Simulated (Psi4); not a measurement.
# C3H5Cl (SMILES C/C=C/Cl): a chain of runs

We compute a structure relaxation (HF-3c/MINIX), then the harmonic vibrations (HF-3c/MINIX) of C3H5Cl. 

Program for the calculation: Psi4 1.11.

### Step 1. Starting point

The species is C3H5Cl (9 atoms), meant as a singlet with charge 0. As SMILES, `C/C=C/Cl`. All atoms were displaced at random from a relaxed shape. The run starts from this shape.

Bond lengths: C1–C2 1.384 Å, C2–C3 1.305 Å, C3–Cl4 1.748 Å, C1–H5 1.206 Å, C1–H6 1.064 Å, C1–H7 1.191 Å, C2–H8 1.070 Å, C3–H9 1.147 Å. Some angles: C1–C2–C3 122.6°, C2–C3–Cl4 133.0°, C1–C2–H8 132.3°, C3–C2–H8 104.3°, C2–C1–H5 104.9°, C2–C1–H6 116.9°, C2–C1–H7 110.2°, C2–C3–H9 123.9°, Cl4–C3–H9 102.9°, H5–C1–H6 110.5°.

### Step 2. A geometry optimisation at HF-3c/MINIX (density fitting) (run 1)

calc.py

```python
import psi4

psi4.set_memory(1600000000)
psi4.set_num_threads(1)
psi4.set_output_file('psi4.out', False)

geom = psi4.geometry("""
0 1
C      0.32519352     2.02541602    -0.76159742
C      0.10207923    -0.58056355    -0.70174413
C     -0.49151588    -1.81497234     1.34961783
Cl    -0.64265239    -5.03289247     2.07691862
H     -1.03778845     2.69187329    -2.46190685
H     -0.12323471     3.01468009     0.92941833
H      2.33609455     2.61406004    -1.58408182
H      0.62572233    -2.02231309    -2.01780609
H     -0.92124904    -0.86645644     3.25149679
units au
""")

psi4.set_options({
    'geom_maxiter': 60,
})

energy_value, wavefunction = psi4.optimize('hf-3c', return_wfn=True)
print('E =', round(energy_value, 9))
print(geom.to_string(dtype='xyz', units='Angstrom'))
for k, v in sorted(psi4.core.scalar_variables().items()):
    print(f'{k:45s} {v:18.10f}')
```

On the command line:

```console
$ python calc.py
```

psi4.out:

```text
[...]
  Running in c1 symmetry.
[...]
  Nuclear repulsion =  142.580396338104919
[...]
  Multiplicity = 1
[...]
  Nalpha       = 20
  Nbeta        = 20
[...]
    Number of basis functions: 34
[...]
   @DF-RHF iter   1:  -572.95055659372633   -1.94981e+00   6.00803e-03 DIIS/ADIIS
[...]
   @DF-RHF iter   6:  -573.04254811166004   -5.45697e-12   9.96152e-09 DIIS
[...]
    Orbital Energies [Eh]
    ---------------------
    Doubly Occupied:
       1A   -104.062436     2A    -11.233022     3A    -11.201345
       4A    -11.180744     5A    -10.491048     6A     -7.924953
       7A     -7.920585     8A     -7.920551     9A     -1.146960
      10A     -1.055787    11A     -0.932842    12A     -0.776483
      13A     -0.635518    14A     -0.621836    15A     -0.595063
      16A     -0.544531    17A     -0.502151    18A     -0.496399
      19A     -0.437484    20A     -0.367764
[...]
  @DF-RHF Final Energy:  -573.04254811166004
   => Energetics <=
    Nuclear Repulsion Energy =            140.7045960451642657
    One-Electron Energy =               -1067.3328532761461247
    Two-Electron Energy =                 353.6189246436836129
    Total Energy =                       -573.0425481116600395
[...]
 Multipole Moments:
 ------------------------------------------------------------------------------------
     Multipole            Electronic (a.u.)      Nuclear  (a.u.)        Total (a.u.)
 ------------------------------------------------------------------------------------
 L = 1.  Multiply by 2.5417464519 to convert [e a0] to [Debye]
 Dipole X            :         -1.2113729            1.3115716            0.1001987
 Dipole Y            :         -9.1570897           10.0377945            0.8807048
 Dipole Z            :          3.4855109           -3.7635151           -0.2780042
 Magnitude           :                                                    0.9289602
[...]
  -Total Gradient:
     Atom            X                  Y                   Z
    ------   -----------------  -----------------  -----------------
       1       -0.000075755505    -0.000002028564    -0.000031964678
       2       -0.000007390948    -0.000003172548    -0.000009891159
       3       -0.000006727155     0.000012624798     0.000013171372
       4        0.000003809977    -0.000000140492     0.000000329070
       5        0.000045556707    -0.000027390104     0.000060921337
       6       -0.000004852708     0.000005285321    -0.000003497732
       7        0.000045931090     0.000021870381    -0.000014775051
       8       -0.000003991625     0.000000300282     0.000003988709
       9        0.000003420171    -0.000007349058    -0.000018281869
[...]
    Final optimized geometry and variables:
    Molecular point group: c1
    Full point group: C1
    Geometry (in Bohr), charge = 0, multiplicity = 1:
    C            0.626263289260     4.451293522085    -1.825283436127
    C            0.460188448485     1.592757855382    -1.481244501898
    C           -0.181193199764     0.541710591531     0.680078685427
    CL          -0.376258629828    -2.765316639119     1.089287746934
    H           -0.667300051556     5.065312143672    -3.300895419128
    H            0.152471611688     5.423128200624    -0.083998216252
    H            2.529175604143     4.989700540483    -2.389161916689
    H            0.898066992497     0.434861941259    -3.113138542245
    H           -0.635997052950     1.620602690134     2.364482800759
[...]
```

On the terminal:

```text
Optimizer: Optimization complete!
E = -573.042548112
9
0 1 C3ClH5
C                     0.331404260556     2.355523089890    -0.965898397412
C                     0.243521239552     0.842851159184    -0.783840833835
C                    -0.095883312044     0.286660899817     0.359882141790
Cl                   -0.199107492223    -1.463342545708     0.576426251539
H                    -0.353119979962     2.680447751361    -1.746758630608
H                     0.080684502179     2.869795854312    -0.044449941778
H                     1.338382091495     2.640435814092    -1.264290038912
H                     0.475236586084     0.230119029102    -1.647401970214
H                    -0.336555146475     0.857586011169     1.251230413183

CURRENT ENERGY                                   -573.0425481117
CURRENT REFERENCE ENERGY                         -573.0425481117
DD SOLVATION ENERGY                                 0.0000000000
DISPERSION CORRECTION ENERGY                       -0.0315335324
HF KINETIC ENERGY                                 571.9484175169
HF POTENTIAL ENERGY                             -1144.9909656285
HF TOTAL ENERGY                                  -573.0093325873
HF VIRIAL RATIO                                     2.0019129882
HF3C DISPERSION CORRECTION ENERGY                  -0.0315335324
NUCLEAR REPULSION ENERGY                          140.7045960452
ONE-ELECTRON ENERGY                             -1067.3328532761
OPTIMIZATION ITERATIONS                            10.0000000000
PCM POLARIZATION ENERGY                             0.0000000000
PE ENERGY                                           0.0000000000
SCF ITERATION ENERGY                             -573.0425481117
SCF ITERATIONS                                      6.0000000000
SCF TOTAL ENERGY                                 -573.0425481117
TWO-ELECTRON ENERGY                               353.6189246437
```

It took 6.9 s on 1 thread of Intel Xeon 6975P-C (Granite Rapids), shared host; peak memory 0.23 GiB.

Steps, from the record of the run:

```
step  energy from the first frame kept (eV)  largest force (eV/Å)
   0                                 0.0000               10.5266
   1                                -1.4177                2.7228
   2                                -1.5713                0.4050
   3                                -1.5755                0.1424
   4                                -1.5765                0.0237
   5                                -1.5767                0.0124
   6                                -1.5769                0.0369
   7                                -1.5771                0.0444
   8                                -1.5772                0.0133
   9                                -1.5772                0.0042
```

After the run. Bond lengths: C1–C2 1.526 Å, C2–C3 1.316 Å, C3–Cl4 1.766 Å, C1–H5 1.088 Å, C1–H6 1.085 Å, C1–H7 1.088 Å, C2–H8 1.084 Å, C3–H9 1.086 Å. Some angles: C1–C2–C3 122.5°, C2–C3–Cl4 122.7°, C1–C2–H8 116.9°, C3–C2–H8 120.6°, C2–C1–H5 110.2°, C2–C1–H6 110.8°, C2–C1–H7 110.2°, C2–C3–H9 123.3°, Cl4–C3–H9 114.0°, H5–C1–H6 108.8°.

### Step 3. Vibrational wavenumbers at HF-3c/MINIX (run 2)

c3h5cl.inp

```
memory 1.6 GB

molecule {
  0 1
  C      0.175750     1.137418    -0.482969
  C      0.087867    -0.375254    -0.300912
  C     -0.251538    -0.931444     0.842811
  Cl    -0.354762    -2.681447     1.059355
  H     -0.508774     1.462343    -1.263830
  H     -0.074970     1.651691     0.438479
  H      1.182728     1.422331    -0.781361
  H      0.319582    -0.987986    -1.164473
  H     -0.492210    -0.360519     1.734160
  symmetry c1
}

set t 298.15
set rotational_symmetry_number 1
set scf_type pk

E, wfn = freq('hf-3c', return_wfn=True)
```

On the command line:

```console
$ psi4 -i c3h5cl.inp -o c3h5cl.out -n 1
```

c3h5cl.out, cut to the lines that bear on the results:

```text
[...]
  Running in c1 symmetry.
[...]
  Nuclear repulsion =  140.704608858511250
[...]
  Multiplicity = 1
[...]
  Nalpha       = 20
  Nbeta        = 20
[...]
    Number of basis functions: 34
[...]
   @RHF iter   1:  -573.00739482016081   -2.10972e+00   6.13191e-03 DIIS/ADIIS
[...]
  -Total Gradient:
     Atom            X                  Y                   Z
    ------   -----------------  -----------------  -----------------
       1       -0.000072921735    -0.000003372880    -0.000041401035
       2       -0.000007593816     0.000023525751    -0.000006670321
       3       -0.000006418186    -0.000030337805     0.000008276866
       4        0.000000169885     0.000000093038     0.000013115468
       5        0.000049636983    -0.000024369593     0.000067225996
       6       -0.000001472952     0.000011962442    -0.000014870126
       7        0.000039133892     0.000025109001    -0.000011515432
       8       -0.000004389747     0.000003246619     0.000005482823
       9        0.000003855677    -0.000005856560    -0.000019644248
[...]
   @RHF iter  11:  -573.04264613858720   -3.41061e-13   2.96831e-09 DIIS
[...]
  @RHF Final Energy:  -573.04264613858720
   => Energetics <=
    Nuclear Repulsion Energy =            140.7046088585112500
    One-Electron Energy =               -1067.3332097023640017
    Two-Electron Energy =                 353.6191702334528486
    Total Energy =                       -573.0426461385873154
[...]
 Multipole Moments:
 ------------------------------------------------------------------------------------
     Multipole            Electronic (a.u.)      Nuclear  (a.u.)        Total (a.u.)
 ------------------------------------------------------------------------------------
 L = 1.  Multiply by 2.5417464519 to convert [e a0] to [Debye]
 Dipole X            :         -1.2113557            1.3115719            0.1002161
 Dipole Y            :         -9.1570330           10.0377936            0.8807606
[...]
  ==> Harmonic Vibrational Analysis <==
[...]
  Freq [cm^-1]                 186.6556            259.2987            277.4371
[...]
  Freq [cm^-1]                 455.0296            893.1212            934.7804
[...]
  Freq [cm^-1]                1252.5346           1421.2661           1455.4869
[...]
  Freq [cm^-1]                1640.1760           1718.5952           1723.6863
[...]
  Freq [cm^-1]                1931.3120           3538.3207           3660.3011
[...]
```

On the terminal:

```text
Warning: used thermodynamics relations inappropriate for low-frequency modes: ['186.6556' '259.2987' '277.4371' '455.0296']
```

Run time: 4.8 s. Hardware: 1 thread of Intel Xeon 6975P-C (Granite Rapids), shared host; peak memory 0.23 GiB.

### Step 4. Summary of results

```
                                                                     quantity             value
                                  run 1, HF-3c/MINIX: total energy at the end     -573.04255 Eh
                                            run 1, HF-3c/MINIX: dipole moment            2.36 D
                                              run 1, HF-3c/MINIX: HOMO energy         -10.01 eV
                                              run 1, HF-3c/MINIX: LUMO energy           5.82 eV
                                            run 1, HF-3c/MINIX: HOMO–LUMO gap          15.83 eV
                                             run 2, HF-3c/MINIX: total energy     -573.04265 Eh
                               run 2, HF-3c/MINIX: lowest harmonic wavenumber          187 cm⁻¹
                              run 2, HF-3c/MINIX: highest harmonic wavenumber         3694 cm⁻¹
                                        run 2, HF-3c/MINIX: zero-point energy      214.6 kJ/mol
run 2, HF-3c/MINIX: ideal-gas entropy at 298.15 K (symmetry number 1 as used)  70.4 cal/(mol K)
```

What this shows: The optimisation (run 1, HF-3c/MINIX) took 10 steps and changed the energy by -1.577 eV. All 21 modes (run 2, HF-3c/MINIX) are real, so the shape is a minimum at this level.
